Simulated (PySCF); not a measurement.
**BSiH5 (BH2(SiH3)) at 6 levels**

We compute a comparison of 6 runs (MP2/STO-6G, BCCD(T)/STO-6G, CCSDT/STO-6G, QCISD(T)/STO-6G, CISD/STO-6G, CCSD(T)/STO-6G) of BSiH5 (BH2(SiH3)). 

The results are computed with PySCF 2.14.0.

3 further runs of the same task are left out: 3 set aside as unsound or not needed.

## 1. The structure to begin with

The species is BSiH5 (7 atoms), meant as a singlet with charge 0. As SMILES, `[H]B([H])[SiH3]`. The Si4–H7 distance was set to 2.653 Å, away from the relaxed value. At this shape a bond of the SMILES string is far longer than usual.

Bond lengths: B1–Si4 1.956 Å, B1–H2 1.170 Å, B1–H3 1.170 Å, Si4–H5 1.472 Å, Si4–H6 1.472 Å. Angles: B1–Si4–H5 115.1°, B1–Si4–H6 115.2°, H2–B1–Si4 121.7°, H3–B1–Si4 121.7°, H5–Si4–H6 104.4°, H2–B1–H3 116.6°.

## 2. A single-point energy at MP2/STO-6G (run 1)

input.py

```python
from pyscf import gto, scf, mp

mol = gto.Mole()
mol.atom = [
    ('B', (0.780588, 1.435873, 1.100538)),
    ('H', (1.950188, 1.474243, 1.121978)),
    ('H', (0.224268, 2.464293, 1.046578)),
    ('Si', (-0.192632, -0.260657, 1.112978)),
    ('H', (-1.528702, -0.208397, 1.727568)),
    ('H', (0.485578, -1.366867, 1.807648)),
    ('H', (-0.608990, -1.154610, -1.349820)),
]
mol.charge = 0
mol.max_memory = 1860
mol.verbose = 3
mol.basis = 'sto-6g'
mol.build()

hf = scf.RHF(mol)
hf.conv_tol = 1e-10
hf.kernel()
if not hf.converged:
    hf = hf.newton().run(hf.mo_coeff, hf.mo_occ)

pt = mp.MP2(hf, frozen=6).run()
etot = pt.e_tot
print('E(%s) = %.9f' % ('MP2', etot))
```

Command:

```bash
$ OMP_NUM_THREADS=1 python input.py
```

Log:

```text
converged SCF energy = -315.157141391979
E(RMP2) = -315.2781693442  E_corr = -0.121027952221204
E(SCS-RMP2) = -315.297907165458  E_corr = -0.140765773479068
E(MP2) = -315.278169344
```

Wall time 1.1 s (1 thread of Arm Neoverse V1, shared host); peak memory 0.12 GiB.

## 3. A single-point energy at BCCD(T)/STO-6G (run 2)

geometry.xyz

```xyz
7
BH5Si
B      0.780588     1.435873     1.100538
H      1.950188     1.474243     1.121978
H      0.224268     2.464293     1.046578
Si    -0.192632    -0.260657     1.112978
H     -1.528702    -0.208397     1.727568
H      0.485578    -1.366867     1.807648
H     -0.608990    -1.154610    -1.349820
```

calc.py

```python
from pyscf import gto, cc
from pyscf.cc.bccd import bccd_kernel_

molecule = gto.M(
    atom='geometry.xyz',
    charge=0,
    basis='sto-6g',
    max_memory=1860,
    verbose=3,
)

mf = molecule.RHF()
mf.conv_tol = 1e-10
mf.kernel()
if not mf.converged:
    mf = mf.newton().run(mf.mo_coeff, mf.mo_occ)

mycc = cc.CCSD(mf, frozen=6).run()
mycc = bccd_kernel_(mycc, diis=True)
e_t = mycc.ccsd_t()
e_tot = mycc.e_tot + e_t
print('Final energy', e_tot)
```

Command:

```bash
$ OMP_NUM_THREADS=1 python calc.py
```

Log:

```text
converged SCF energy = -315.157141391979
E(CCSD) = -315.3516589396798  E_corr = -0.1945175477006262
BCCD loop starts.

[... 25 lines left out ...]
CCSD converged
[... 25 lines left out ...]
CCSD converged
[... 21 lines left out ...]
CCSD converged
[... 3 lines left out ...]
******** <class 'pyscf.cc.ccsd.CCSD'> ********
CC2 = 0
CCSD nocc = 6, nmo = 13
frozen orbitals 6
max_cycle = 50
direct = 0
conv_tol = 1e-07
conv_tol_normt = 1e-05
diis_space = 6
diis_start_cycle = 0
diis_start_energy_diff = 1e+09
Init E_corr(CCSD) = -0.198452055676431
cycle = 1  E_corr(CCSD) = -0.198455326387757  dE = -3.27071133e-06  norm(t1,t2) = 0.000158406
cycle = 2  E_corr(CCSD) = -0.198451969815571  dE = 3.35657219e-06  norm(t1,t2) = 4.8413e-05
cycle = 3  E_corr(CCSD) = -0.198453519723808  dE = -1.54990824e-06  norm(t1,t2) = 3.56499e-05
cycle = 4  E_corr(CCSD) = -0.198453422077229  dE = 9.76465791e-08  norm(t1,t2) = 9.29843e-06
CCSD converged
E(CCSD) = -315.3514755388361  E_corr = -0.1984534220772289
BCC iter:    3  E:    -315.351475538836  dE:    2.402e-07  |t1|:    7.898e-06
CCSD(T) correction = -0.0043749391825555
Final energy -315.3558504780187
```

It took 1.6 s on 1 thread of Arm Neoverse V1, shared host; peak memory 0.12 GiB.

## 4. A single-point energy at CCSDT/STO-6G (run 3)

run.py

```python
from pyscf import gto, cc

mol = gto.Mole()
mol.atom = '''
B        0.780588       1.435873       1.100538
H        1.950188       1.474243       1.121978
H        0.224268       2.464293       1.046578
Si      -0.192632      -0.260657       1.112978
H       -1.528702      -0.208397       1.727568
H        0.485578      -1.366867       1.807648
H       -0.608990      -1.154610      -1.349820
'''
mol.max_memory = 1860
mol.basis = 'sto-6g'
mol.verbose = 3
mol.build()

hf = mol.RHF()
hf.conv_tol = 1e-10
hf.kernel()
if not hf.converged:
    hf = hf.newton().run(hf.mo_coeff, hf.mo_occ)

mycc = cc.CCSDT(hf, frozen=6)
mycc.kernel()
e_tot = mycc.e_tot
print('E = %.10f Eh' % e_tot)
```

Command:

```bash
$ OMP_NUM_THREADS=1 python run.py
```

Log:

```text
converged SCF energy = -315.157141391979
_make_eris_incore_RCCSDT

WARN: A large `blksize` is being used, which may cause large memory consumption
      for storing contraction intermediates. If memory is sufficient, consider using
      `pyscf.cc.rccsdt_highm.RCCSDT` instead.

WARN: A large `blksize_oovv` is being used, which may cause large memory consumption
      for storing contraction intermediates. If memory is sufficient, consider using
      `pyscf.cc.rccsdt_highm.RCCSDT` instead.

WARN: A large `blksize_oooo` is being used, which may cause large memory consumption
      for storing contraction intermediates. If memory is sufficient, consider using
      `pyscf.cc.rccsdt_highm.RCCSDT` instead.

RCCSDT converged
E(RCCSDT) = -315.3565773616693   E_corr = -0.1994359696901775
E_corr(same-spin) = -0.00436492382616854
E_corr(oppo-spin) = -0.195071045864009
E = -315.3565773617 Eh
```

Run time: 1.8 s. Hardware: 1 thread of Arm Neoverse V1, shared host; peak memory 0.12 GiB.

Runs 4 to 5 aren't shown in full; the table further down has their settings and results.

## 5. A single-point energy at CCSD(T)/STO-6G (run 6)

input.py

```python
from pyscf import gto, scf, cc

mol = gto.M(
    atom='''
B      1.475098     2.713407     2.079715
H      3.685321     2.785916     2.120231
H      0.423805     4.656839     1.977746
Si    -0.364022    -0.492570     2.103224
H     -2.888828    -0.393813     3.264630
H      0.917609    -2.583004     3.415960
H     -1.150824    -2.181897    -2.550790
''',
    verbose=3,
    basis='sto-6g',
    charge=0,
    max_memory=1860,
    unit='bohr',
)

hf = scf.RHF(mol)
hf.conv_tol = 1e-10
hf.kernel()
if not hf.converged:
    hf = hf.newton().run(hf.mo_coeff, hf.mo_occ)

mycc = cc.CCSD(hf, frozen=6)
mycc.kernel()
e_t = mycc.ccsd_t()
e_tot = mycc.e_tot + e_t
print(f'total energy: {e_tot:.8f} hartree')
```

Command:

```bash
$ OMP_NUM_THREADS=1 python input.py
```

Log:

```text
converged SCF energy = -315.157141381667
E(CCSD) = -315.3516589308606  E_corr = -0.1945175491935271
CCSD(T) correction = -0.00438602865451584
total energy: -315.35604496 hartree
```

Wall time 1.1 s (1 thread of Arm Neoverse V1, shared host); peak memory 0.1 GiB.

## 6. Overview of the runs

```csv
run,level,energy (Eh),dipole moment (D) of the reference,HOMO energy (eV),LUMO energy (eV),wall time
1,MP2/STO-6G,-315.278169,1.44,-5.76,3.33,1.1 s
2,BCCD(T)/STO-6G,-315.355850,–,–,–,1.6 s
3,CCSDT/STO-6G,-315.356577,1.44,-5.76,3.33,1.8 s
4,QCISD(T)/STO-6G,-315.356094,1.44,-5.76,3.33,1.1 s
5,CISD/STO-6G,-315.329222,1.44,-5.76,3.33,0.99 s
6,CCSD(T)/STO-6G,-315.356045,1.44,-5.76,3.33,1.1 s
```

## 7. Results

| quantity | value |
| --- | --- |
| run 6: total energy | -315.35604 Eh |
| run 6: dipole moment (Hartree–Fock density) | 1.44 D |
| run 6: HOMO energy (Hartree–Fock orbitals) | -5.76 eV |
| run 6: LUMO energy (Hartree–Fock orbitals) | 3.33 eV |
| run 6: HOMO–LUMO gap (Hartree–Fock orbitals) | 9.09 eV |
| run 6: correlation energy (6 core orbitals frozen) | -198.9 mEh |
| run 6: (T) correction | -4.39 mEh |
| run 6: T1 diagnostic | 0.029 |

What this shows: In runs 1, 2, 3, 4, 5, 6 the basis is minimal, so the values are rough. All runs together took 7.5 s, the longest 1.8 s.
